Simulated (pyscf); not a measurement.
## Insertion: `[GeH2]` [singlet] + `[CH4]` -> `[CH3][GeH3]`

Gas phase, singlet surface, charge 0. Bonds broken: H2–C4. Bonds formed: Ge1–H2, Ge1–C4. Structures and frequencies: ωB97X-D3(BJ)/def2-SVP in PySCF. MP2 and CC: frozen core, UHF for open shells. ΔMP2 is the change of the MP2 total energy from the triple- to the quadruple-zeta basis.

Transition state (Å):

```xyz
8

Ge     1.4629     0.1323     0.1310
H      0.2736    -0.4475    -0.6744
H      1.8471     1.5556    -0.3115
C     -0.7400     0.6715    -0.1818
H      1.2176     0.1209     1.6506
H     -0.9816     0.9454    -1.2173
H     -1.4362    -0.0895     0.1947
H     -0.7760     1.5605     0.4583
```

One imaginary mode, 1345i cm⁻¹; descent along it reached the two sides named, in the forms told below.

```tsv
bond	change	reactant side (Å)	saddle	product side
H2–C4	breaks	1.106	1.588	2.9
Ge1–H2	forms	2.420	1.549	1.539
Ge1–C4	forms	3.0	2.289	1.952
```

Electronic energies relative to the separated reactants (kcal/mol):

| level | barrier | reaction energy | reverse barrier |
|---|---|---|---|
| ωB97X-D3(BJ)/def2-TZVP | 29.5 | -38.4 | 67.8 |
| PBE/def2-TZVP | 21.5 | -33.6 | 55.1 |
| r²SCAN/def2-TZVP | 20.9 | -38.2 | 59.1 |
| B3LYP-D3(BJ)/def2-TZVP | 28.9 | -31.6 | 60.5 |
| PBE0-D3(BJ)/def2-TZVP | 24.1 | -37.4 | 61.4 |
| M06-2X/def2-TZVP | 30.2 | -34.4 | 64.6 |
| ωB97M-D3(BJ)/def2-TZVP | 31.4 | -32.7 | 64.1 |
| HF/def2-TZVP | 50.6 | -29.7 | 80.3 |
| MP2/def2-QZVPP | 23.1 | -40.3 | 63.4 |
| CCSD/def2-TZVPP | 31.1 | -36.3 | 67.4 |
| CCSD(T)/def2-TZVPP | 27.1 | -37.3 | 64.5 |
| CCSD(T)/def2-TZVPP + ΔMP2(QZVPP) | 26.4 | -36.6 | 63.0 |

With CCSD(T)/def2-TZVPP + ΔMP2(QZVPP) energies and thermal terms (ideal gas, 1 atm, RRHO with modes under 100 cm⁻¹ raised to 100, one conformer, R ln 2 for rigid chiral ones), in kcal/mol:

```
T (K)   ΔH‡   ΔG‡     ΔH     ΔG
-----  ----  ----  -----  -----
298    25.9  34.6  -35.5  -25.7
600    26.3  43.4  -35.0  -15.9
900    27.0  51.7  -33.9   -6.5
1200   27.8  59.8  -32.6   +2.4
```

On the reactant side the descent ends in a complex, 4.1 kcal/mol under the separated species and 33.6 kcal/mol under the saddle at ωB97X-D3(BJ)/def2-TZVP. One saddle was located; it need not be the lowest between these sides. The CCSD(T) − MP2 part came from the unnamed code, without density fitting, on the same reference. The frozen core leaves the outer d or s,p core shells of the metals and heavy elements correlated in the MP2 and CC values, and def2-TZVPP describes them poorly, which can shift differences by a few kcal/mol. Elements up to Kr have no core potential and no relativistic terms here.
